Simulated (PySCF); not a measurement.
Structure with atom numbers: `[CH3:1][CH2:2][PH:3][CH2:4][CH3:5]`. Each H is labelled by its parent atom.

Geometry: PBE0-D3(BJ)/def2-SVP; GIAO shifts from PySCF 2.14, gas phase, non-relativistic, averaged over equivalent atoms.

At PBE0/STO-3G (40 basis functions, 2.8 s wall time on 1 thread of an Arm Neoverse V2, shared host):
| atoms | δ (ppm) |
| --- | --- |
| C2/C4 | 21.2 |
| C1/C5 | 19.4 |
| P3 | -35.4 |
| H(P3) | 0.83 |
| H(C1)/H(C5) | 0.70 |
| H(C2)/H(C4) | 0.49 |

Referencing at the same level of theory: 13C (σref 234.69) and 1H (σref 32.60) vs TMS; 31P (σref 552.63) against H3PO4.

What do these become at PBE0/6-311+G(2d,p)?

## Answers


| atoms | δ at PBE0/6-311+G(2d,p) | change |
| --- | --- | --- |
| C2/C4 | 21.8 | +0.6 |
| C1/C5 | 12.6 | -6.8 |
| P3 | -78.1 | -42.7 |
| H(P3) | 3.12 | +2.29 |
| H(C1)/H(C5) | 1.11 | +0.41 |
| H(C2)/H(C4) | 1.60 | +1.11 |

Chemical shifts δ = σref − σ; 13C (σ = 186.44 ppm) and 1H (σ = 31.51 ppm) against TMS; H3PO4 for 31P (σ = 297.00 ppm), all at this level.

The largest change is at P3 (phosphorus bonded to 2 C, H). Cost: 209 basis functions, 19 s wall time on 1 thread of an Arm Neoverse V2, shared host.

Experimental scales use liquid or dissolved standards, which lie at an offset from isolated H3PO4.
